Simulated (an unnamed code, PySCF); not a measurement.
Wanted: the gas-phase enthalpy of formation of C/C=C\CCC at 298 K. Reaction (SMILES): C/C=C\CCC + 4 C (CH4) -> C=C (C2H4) + 4 CC (C2H6) [ethane]; bond separation energy.

Each molecule is optimised on its own at B3LYP-D3(BJ)/def2-TZVP (unnamed code), one conformer each, not searched for the lowest. Cores are frozen in the correlated levels unless marked. UHF or UKS for open shells. Spin-orbit coupling is left out. No relativistic terms. CBS(X,Y): correlation extrapolated as X^-3; Hartree-Fock from the larger set. The bracket is a focal-point correction in the basis named. Thermal terms are rigid-rotor harmonic-oscillator values from B3LYP-D3(BJ) frequencies (unnamed code or PySCF) at 298.15 K and 1 atm. 1 Eh = 627.5095 kcal/mol. PBE is always shown; the other two functionals were drawn at random. The atomisation route leaves out scalar relativity and anharmonic zero-point terms, the atoms' spin-orbit terms, and in the frozen-core level the core correlation. Atomic data: G2/97 table in ASE.

Tabulated enthalpies of formation of the partners: C (CH4) -17.8 kcal/mol, ATcT 1.112; C=C (C2H4) 12.6 kcal/mol, ATcT 1.112; CC (C2H6) -20.0 kcal/mol, ATcT 1.112. G2/97 and CRC values are older and not checked against later work.

| level | computed ΔH of the reaction (kcal/mol) | ΔHf by atomisation and measured atoms (kcal/mol) |
|---|---|---|
| PBE/def2-TZVPD (unnamed code) | 13.1 | -33.8 |
| PBE0-D4/def2-TZVPD (unnamed code + dftd4) | 14.5 | -21.9 |
| wB97M-V/def2-TZVPD (unnamed code) | 13.8 | -10.7 |
| RI-MP2/CBS(cc-pVTZ,cc-pVQZ)+[CCSD(T)-MP2]/cc-pVTZ (unnamed code) | 14.3 | -9.0 |

Problem. Derive ΔHf from the reaction at each level, and compare how far the levels part by the two routes.

Solution. 
The partners sum to 3.8 kcal/mol (products minus other reactants), so ΔHf = (3.8 - ΔH):
- PBE/def2-TZVPD: -9.3; errors +3.2 by the reaction, -21.3 by atomisation
- PBE0-D4/def2-TZVPD: -10.7; errors +1.8 by the reaction, -9.4 by atomisation
- wB97M-V/def2-TZVPD: -10.0; errors +2.5 by the reaction, +1.8 by atomisation
- RI-MP2/CBS(cc-pVTZ,cc-pVQZ)+[CCSD(T)-MP2]/cc-pVTZ: -10.5; errors +2.0 by the reaction, +3.5 by atomisation
All levels span 1.4 kcal/mol by the reaction and 24.8 by atomisation; without PBE they span 0.7 and 12.9. The errors are against the measured -12.5 kcal/mol (CRC Handbook).
